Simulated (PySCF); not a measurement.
Input file for PySCF: R-B3LYP/6-31G* on AlCl, a point of a bond scan (R = 2.160 Å).

```python
from pyscf import gto, scf, dft, mp
from pyscf.data.elements import chemcore

mol = gto.M(
    atom='''
    Al   -0.00000000   -0.00000000   -1.22410432
    Cl    0.00000000    0.00000000    0.93607978
    ''',
    basis='6-31g*',
    cart=True,
    charge=0, spin=0, verbose=3, max_memory=1800)
mf = dft.RKS(mol, xc='b3lyp')
mf.conv_tol = 1e-8
mf.max_cycle = 100
mf.kernel()
if not mf.converged:
    mf = mf.newton().run(mf.mo_coeff, mf.mo_occ)
```

The log:

```
converged SCF energy = -702.687308981852
```

The calculation finished and met its thresholds.

Cost: around 0.9 core-seconds (rough).
